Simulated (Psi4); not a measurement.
# MP2/6-311+G(d,p) (sweep point 8) run of NH3 (ammonia)

What is the vertical singlet–triplet gap of NH3 (ammonia) at MP2/6-311+G** (sweep point 8)? 

The calculation is run with Psi4 1.11.

2 further runs of the same task are left out: 2 set aside as unsound or not needed.

**1. The molecule**

NH3 has 4 atoms, charge 0, and is taken as a singlet. As SMILES, `N`. The coordinates come from a PBE0-D4/def2-TZVP relaxation.

Bond lengths: N1–H2 1.013 Å, N1–H3 1.013 Å, N1–H4 1.013 Å. Angles: H2–N1–H3 107.1°, H2–N1–H4 107.1°, H3–N1–H4 107.1°.

**2. The energy at MP2/6-311+G(d,p) (sweep point 8)**

job.dat

```
memory 1.6 GB

molecule m {
  0 1
  N     -0.13211075     0.47142998     0.20962732
  H      0.92685397    -0.57035714     1.41574502
  H     -1.67709414    -0.57058391    -0.22470733
  H      0.88235092     0.66949217    -1.40066500
  units au
  symmetry c1
}

set {
  basis 6-311+G**
  reference rhf
  puream true
  scf_type pk
  num_frozen_docc 1
  mp2_type conv
}

e, wfn = energy('mp2', return_wfn=True)
```

Launch:

```console
psi4 -n 1 job.dat job.out
```

job.out:

```text
[...]
  Running in c1 symmetry.
[...]
  Nuclear repulsion =   11.949539017705407
[...]
  Multiplicity = 1
[...]
  Nalpha       = 5
  Nbeta        = 5
[...]
    Number of basis functions: 40
[...]
   @RHF iter   1:   -56.12255609520054   -4.56880e-01   1.12122e-02 ADIIS/DIIS
[...]
   @RHF iter  10:   -56.21425836832543   -4.29878e-12   6.92671e-09 DIIS
[...]
    Orbital Energies [Eh]
    ---------------------
    Doubly Occupied:
       1A    -15.541684     2A     -1.143267     3A     -0.630815
       4A     -0.630810     5A     -0.427081
[...]
  @RHF Final Energy:   -56.21425836832543
   => Energetics <=
    Nuclear Repulsion Energy =             11.9495390177054066
    One-Electron Energy =                 -99.5802814124929654
    Two-Electron Energy =                  31.4164840264621326
    Total Energy =                        -56.2142583683254315
[...]
 Multipole Moments:
 ------------------------------------------------------------------------------------
     Multipole            Electronic (a.u.)      Nuclear  (a.u.)        Total (a.u.)
 ------------------------------------------------------------------------------------
 L = 1.  Multiply by 2.5417464519 to convert [e a0] to [Debye]
 Dipole X            :         -0.0389460            0.2156503            0.1767042
 Dipole Y            :          0.1389572           -0.7695439           -0.6305867
 Dipole Z            :          0.0617894           -0.3421840           -0.2803947
 Magnitude           :                                                    0.7123799
[...]
	SCS-MP2 Total Energy (a.u.)        :   -56.41554928667107
	SOS-MP2 Total Energy (a.u.)        :   -56.40018022556215
	SCSN-MP2 Total Energy (a.u.)       :   -56.29540701098047
[...]
	SOS-PI-MP2 Total Energy (a.u.)     :   -56.43116720176828
[...]
	MP2 Total Energy (a.u.)            :   -56.41530043268276
[...]
```

It took 3.9 s on 1 thread of Intel Xeon at 2.70GHz, shared host; peak memory 0.2 GiB.

**3. The triplet**

h3n.dat

```
memory 1600 MB

molecule mol {
  0 3
  N     -0.13211075     0.47142998     0.20962732
  H      0.92685397    -0.57035714     1.41574502
  H     -1.67709414    -0.57058391    -0.22470733
  H      0.88235092     0.66949217    -1.40066500
  units au
  symmetry c1
}

set {
  reference uhf
  puream true
  scf_type pk
  num_frozen_docc 1
  mp2_type conv
  maxiter 100
}

e, wfn = energy('mp2/6-311+G**', return_wfn=True)
print_variables()
```

Launch:

```console
psi4 -i h3n.dat -o h3n.out -n 1
```

h3n.out:

```text
[...]
  Running in c1 symmetry.
[...]
  Nuclear repulsion =   11.949539017705407
[...]
  Multiplicity = 3
[...]
  Nalpha       = 6
  Nbeta        = 4
[...]
    Number of basis functions: 40
[...]
   @UHF iter   1:   -55.97854870562850   -3.12873e-01   5.20172e-03 DIIS/ADIIS
[...]
   @UHF iter  12:   -56.00803418712389   -9.02389e-13   5.09040e-09 DIIS
[...]
   @S^2 Observed:                2.006624674E+00
[...]
    Orbital Energies [Eh]
    ---------------------
    Alpha Occupied:
       1A    -15.750666     2A     -1.357489     3A     -0.793564
       4A     -0.793560     5A     -0.717305     6A     -0.141034
    Alpha Virtual:
       7A      0.102351     8A      0.102351     9A      0.112372
      10A      0.202839    11A      0.202841    12A      0.249543
      13A      0.565092    14A      0.565095    15A      0.720636
      16A      0.815401    17A      0.815403    18A      0.822780
      19A      0.989117    20A      1.229692    21A      1.229703
      22A      1.687181    23A      1.697128    24A      1.838988
      25A      1.838999    26A      2.080330    27A      2.080339
[...]
  @UHF Final Energy:   -56.00803418712389
   => Energetics <=
    Nuclear Repulsion Energy =             11.9495390177054066
    One-Electron Energy =                 -97.9268253481056661
    Two-Electron Energy =                  29.9692521432763712
    Total Energy =                        -56.0080341871238900
  UHF NO Occupations:
  HONO-2 :    4  A 1.9979979
  HONO-1 :    5  A 1.0000000
[...]
 Multipole Moments:
 ------------------------------------------------------------------------------------
     Multipole            Electronic (a.u.)      Nuclear  (a.u.)        Total (a.u.)
 ------------------------------------------------------------------------------------
 L = 1.  Multiply by 2.5417464519 to convert [e a0] to [Debye]
 Dipole X            :         -0.4170409            0.2156503           -0.2013906
 Dipole Y            :          1.4881982           -0.7695439            0.7186543
 Dipole Z            :          0.6617392           -0.3421840            0.3195552
 Magnitude           :                                                    0.8118729
[...]
	SCS-MP2 Total Energy (a.u.)        :   -56.17231106876324
	SOS-MP2 Total Energy (a.u.)        :   -56.15909843238793
	SCSN-MP2 Total Energy (a.u.)       :   -56.07779690718554
[...]
	SOS-PI-MP2 Total Energy (a.u.)     :   -56.18427580659860
[...]
	MP2 Total Energy (a.u.)            :   -56.17355896730319
[...]
```

It took 4.2 s on 1 thread of Intel Xeon at 2.70GHz, shared host; peak memory 0.2 GiB.

**4. Results**

Level: MP2/6-311+G** (sweep point 8), 1 core orbital frozen.

| quantity | value |
| --- | --- |
| singlet: total energy | -56.41530 Eh |
| singlet: HOMO energy (Hartree–Fock orbitals) | -11.62 eV |
| singlet: LUMO energy (Hartree–Fock orbitals) | 2.70 eV |
| singlet: HOMO–LUMO gap (Hartree–Fock orbitals) | 14.32 eV |
| singlet: correlation energy (1 core orbital frozen) | -201.0 mEh |
| triplet: total energy | -56.17356 Eh |
| triplet: HOMO energy (Hartree–Fock orbitals) (highest over α and β) | -3.84 eV |
| triplet: LUMO energy (Hartree–Fock orbitals) (lowest over α and β) | -1.04 eV |
| triplet: correlation energy (1 core orbital frozen) | -165.5 mEh |
| triplet: ⟨S²⟩ of the reference determinant | 2.007 |
| vertical energy of the triplet above the singlet | 6.578 eV |

**Reading.** At this shape the triplet lies 6.58 eV (635 kJ/mol) above the singlet.
